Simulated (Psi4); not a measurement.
# NH2 (SMILES [NH2]) at UPBE/6-31G(d) (spherical functions, sweep point 3)

What is the vertical electron affinity of NH2 at UPBE/6-31G* (spherical functions, sweep point 3)? 

The results are computed with Psi4 1.11.

4 further runs of the same task are left out: 4 set aside as unsound or not needed.

### 1 The structure to begin with

The species is NH2 (3 atoms), meant as a doublet with charge 0. SMILES: `[NH2]`. The coordinates come from a GFN2-xTB relaxation.

Bond lengths: N1–H2 1.014 Å, N1–H3 1.014 Å. Angles: H2–N1–H3 110.0°.

### 2 A single-point energy at UPBE/6-31G(d) (spherical functions, sweep point 3)

Input file job.inp:

```
memory 1600 MB

molecule m {
  0 2
  N      0.58048607    -0.34432700     0.28618012
  H      0.29400359     1.55006675     0.33030523
  H     -0.87448966    -1.20572086    -0.61646646
  units bohr
  symmetry c1
}

set {
  basis                6-31G*
  reference            uks
  puream               true
  scf_type             pk
  dft_radial_points    35
  dft_spherical_points 110
  maxiter              100
}

energy('pbe')
print_variables()
```

Run with:

```console
$ psi4 -i job.inp -o job.out -n 1
```

job.out:

```text
[...]
  Running in c1 symmetry.
[...]
  Nuclear repulsion =    7.623248643408305
[...]
  Multiplicity = 2
[...]
  Nalpha       = 5
  Nbeta        = 4
[...]
    Number of basis functions: 18
[...]
   @UKS iter   1:   -55.67261907448790   -2.21738e-01   2.79212e-02 DIIS/ADIIS
[...]
   @UKS iter   8:   -55.79285378786562   -2.75762e-10   1.42176e-07 DIIS
[...]
   @S^2 Observed:                7.524070819E-01
[...]
    Orbital Energies [Eh]
    ---------------------
    Alpha Occupied:
       1A    -14.010035     2A     -0.770333     3A     -0.432182
       4A     -0.253378     5A     -0.250829
    Alpha Virtual:
       6A      0.061150     7A      0.134589     8A      0.612321
       9A      0.664833    10A      0.673329    11A      0.750972
      12A      0.850044    13A      1.037034    14A      1.572497
      15A      1.611996    16A      1.614273    17A      2.040785
      18A      2.315633
    Beta Occupied:
[...]
  @UKS Final Energy:   -55.79285378786562
   => Energetics <=
    Nuclear Repulsion Energy =              7.6232486434083047
    One-Electron Energy =                 -90.3554589980490306
    Two-Electron Energy =                  34.4796170285009396
    DFT Exchange-Correlation Energy =      -7.5402604617258397
    Empirical Dispersion Energy =           0.0000000000000000
    VV10 Nonlocal Energy =                  0.0000000000000000
    Total Energy =                        -55.7928537878656243
[...]
 Multipole Moments:
 ------------------------------------------------------------------------------------
     Multipole            Electronic (a.u.)      Nuclear  (a.u.)        Total (a.u.)
 ------------------------------------------------------------------------------------
 L = 1.  Multiply by 2.5417464519 to convert [e a0] to [Debye]
 Dipole X            :          0.1738039           -0.8411302           -0.6673263
 Dipole Y            :         -0.0928974            0.4500467            0.3571493
 Dipole Z            :         -0.0000000            0.0000000           -0.0000000
 Magnitude           :                                                    0.7568884
[...]
```

Run time: 1.3 s. Hardware: 1 thread of Intel Xeon 6975P-C (Granite Rapids), shared host; peak memory 0.19 GiB.

### 3 The singlet anion at the same level

Input file calc.in:

```
memory 1600 MB

molecule mol {
  -1 1
  N      0.58048607    -0.34432700     0.28618012
  H      0.29400359     1.55006675     0.33030523
  H     -0.87448966    -1.20572086    -0.61646646
  units au
  symmetry c1
}

set globals {
  basis 6-31G*
  puream true
  scf_type pk
  dft_radial_points 35
  dft_spherical_points 110
}

e, wfn = energy('pbe', return_wfn=True)
```

Run with:

```console
$ psi4 -n 1 calc.in calc.out
```

calc.out:

```text
Psi4 1.11 release

   => Loading Basis Set <=

    Name: 6-31G*
    Role: ORBITAL
    Keyword: BASIS

         ---------------------------------------------------------
                                   SCF
                              RKS Reference
                        1 Threads,   1525 MiB Core
         ---------------------------------------------------------

  ==> Geometry <==

    Molecular point group: c1
    Full point group: Cs

    Geometry (in Bohr), charge = -1, multiplicity = 1:

       Center              X                  Y                   Z               Mass
    ------------   -----------------  -----------------  -----------------  -----------------
         N            0.122002821358    -0.065277616019    -0.000000000000    14.003074004430
         H           -0.106836711053     1.837451840610     0.000000000000     1.007825032230
         H           -1.588313222312    -0.930461779122     0.000000000000     1.007825032230

  Running in c1 symmetry.

  Rotational constants: A =     28.25422  B =     12.12085  C =      8.48210 [cm^-1]
  Rotational constants: A = 847040.16231  B = 363374.01474  C = 254286.83029 [MHz]
  Nuclear repulsion =    7.623248643408305

  Charge       = -1
  Multiplicity = 1
  Electrons    = 10
  Nalpha       = 5
  Nbeta        = 5

  ==> Algorithm <==

  SCF Algorithm Type is PK.
  DIIS enabled.
  MOM disabled.
  Fractional occupation disabled.
  Guess Type is SAD.
  Energy threshold   = 1.00e-06
  Density threshold  = 1.00e-06
  Integral threshold = 1.00e-12

  ==> Primary Basis <==

  Basis Set: 6-31G*
    Blend: 6-31G*
    Number of shells: 10
    Number of basis functions: 18
    Number of Cartesian functions: 19
    Spherical Harmonics?: true
    Max angular momentum: 2

  ==> DFT Potential <==

   => LibXC <=

    Version 7.1.2

   => Composite Functional: PBE <=

    PBE GGA Exchange-Correlation Functional

    Deriv               =              1
    GGA                 =           TRUE
    Meta                =          FALSE

    Exchange Hybrid     =          FALSE
    MP2 Hybrid          =          FALSE

   => Exchange Functionals <=

    1.0000     XC_GGA_X_PBE

   => Correlation Functionals <=

    1.0000     XC_GGA_C_PBE

   => LibXC Density Thresholds  <==

    XC_GGA_C_PBE:  1.00E-12
    XC_GGA_X_PBE:  1.00E-15

   => Molecular Quadrature <=

    Radial Scheme          =       TREUTLER
    Pruning Scheme         =           NONE
    Nuclear Scheme         =       TREUTLER

    Blocking Scheme        =         OCTREE
    BS radius alpha        =              1
    Pruning alpha          =              1
    Radial Points          =             35
    Spherical Points       =            110
    Total Points           =          11361
    Total Blocks           =            125
    Max Points             =            246
    Max Functions          =             18
    Weights Tolerance      =       1.00E-15

  ==> Integral Setup <==

  Using in-core PK algorithm.
   Calculation information:
      Number of atoms:                   3
      Number of AO shells:              10
      Number of primitives:             23
      Number of atomic orbitals:        19
      Number of basis functions:        18

      Integral cutoff                 1.00e-12
      Number of threads:                 1

  Performing in-core PK
  Using 29412 doubles for integral storage.
  We computed 1540 shell quartets total.
  Whereas there are 1540 unique shell quartets.

  ==> DiskJK: Disk-Based J/K Matrices <==

    J tasked:                  Yes
    K tasked:                   No
    wK tasked:                  No
    Memory [MiB]:             1138
    Schwarz Cutoff:          1E-12

  Cached 100.0% of DFT collocation blocks in 0.006 [GiB].

  Minimum eigenvalue in the overlap matrix is 4.7679508603E-02.
  Reciprocal condition number of the overlap matrix is 1.3823189159E-02.
    Using symmetric orthogonalization.

  ==> Pre-Iterations <==

  SCF Guess: Superposition of Atomic Densities via on-the-fly atomic UHF (no occupation information).

   -------------------------
    Irrep   Nso     Nmo
   -------------------------
     A         18      18
   -------------------------
    Total      18      18
   -------------------------

  ==> Iterations <==

                        Total Energy        Delta E     RMS |[F,P]|

   @RKS iter SAD:   -55.45088127744743   -5.54509e+01   0.00000e+00
   @RKS iter   1:   -55.30442978942542    1.46451e-01   5.50096e-02 DIIS/ADIIS
   @RKS iter   2:   -54.45844893325263    8.45981e-01   7.75777e-02 DIIS/ADIIS
   @RKS iter   3:   -55.72842126653516   -1.26997e+00   1.40339e-02 DIIS/ADIIS
   @RKS iter   4:   -55.75525057848746   -2.68293e-02   1.88437e-03 DIIS/ADIIS
   @RKS iter   5:   -55.75572633792700   -4.75759e-04   4.11749e-04 DIIS/ADIIS
   @RKS iter   6:   -55.75575222087362   -2.58829e-05   3.82294e-05 DIIS
   @RKS iter   7:   -55.75575242697469   -2.06101e-07   4.32517e-06 DIIS
   @RKS iter   8:   -55.75575242981924   -2.84454e-09   2.00168e-07 DIIS
  Energy and wave function converged.

  ==> Post-Iterations <==

   Electrons on quadrature grid:
      Ntotal   =    9.9999688524 ; deviation = -3.115e-05

    Orbital Energies [Eh]
    ---------------------

    Doubly Occupied:

       1A    -13.555401     2A     -0.336184     3A     -0.038559
       4A      0.153330     5A      0.220263

    Virtual:

       6A      0.365252     7A      0.443357     8A      1.011625
       9A      1.030814    10A      1.040979    11A      1.132600
      12A      1.219023    13A      1.423791    14A      2.038612
      15A      2.040923    16A      2.078473    17A      2.485798
      18A      2.718269

    Final Occupation by Irrep:
              A
    DOCC [     5 ]
    NA   [     5 ]
    NB   [     5 ]

  @RKS Final Energy:   -55.75575242981924

   => Energetics <=

    Nuclear Repulsion Energy =              7.6232486434083047
    One-Electron Energy =                 -94.0392598149074672
    Two-Electron Energy =                  38.5074612651480876
    DFT Exchange-Correlation Energy =      -7.8472025234681588
    Empirical Dispersion Energy =           0.0000000000000000
    VV10 Nonlocal Energy =                  0.0000000000000000
    Total Energy =                        -55.7557524298192391

Computation Completed

Properties will be evaluated at   0.000000,   0.000000,   0.000000 [a0]

Properties computed using the SCF density matrix

 Multipole Moments:

 ------------------------------------------------------------------------------------
     Multipole            Electronic (a.u.)      Nuclear  (a.u.)        Total (a.u.)
 ------------------------------------------------------------------------------------

 L = 1.  Multiply by 2.5417464519 to convert [e a0] to [Debye]
 Dipole X            :          0.3831349           -0.8411302           -0.4579953
 Dipole Y            :         -0.2048228            0.4500467            0.2452239
 Dipole Z            :          0.0000000            0.0000000            0.0000000
 Magnitude           :                                                    0.5195137

 ------------------------------------------------------------------------------------

	total time  =          1 seconds =       0.02 minutes

    Psi4 run time: 0:00:00.49
```

Run time: 1.2 s. Hardware: 1 thread of Intel Xeon 6975P-C (Granite Rapids), shared host; peak memory 0.19 GiB.

### 4 What came out

At UPBE/6-31G* (spherical functions, sweep point 3):

```
                                                            quantity         value
                                           doublet NH2: total energy  -55.79285 Eh
                                          doublet NH2: dipole moment        1.92 D
                     doublet NH2: HOMO energy (highest over α and β)      -6.22 eV
                      doublet NH2: LUMO energy (lowest over α and β)      -3.76 eV
                                                   doublet NH2: ⟨S²⟩         0.752
                                         singlet anion: total energy  -55.75575 Eh
                                          singlet anion: HOMO energy       5.99 eV
                                          singlet anion: LUMO energy       9.94 eV
singlet anion: HOMO–LUMO gap (to an unbound level, set by the basis)       3.95 eV
                   vertical electron affinity (to the singlet anion)     -1.010 eV
```

What this shows: The anion lies 1.01 eV (97 kJ/mol) above the neutral: the electron isn't bound at this level, and such a value depends on the basis. Without diffuse functions anions come out too high. The HOMO (singlet anion) lies at positive energy, 5.99 eV, as semi-local functionals often give for anions; only total energies tell whether the electron is bound.
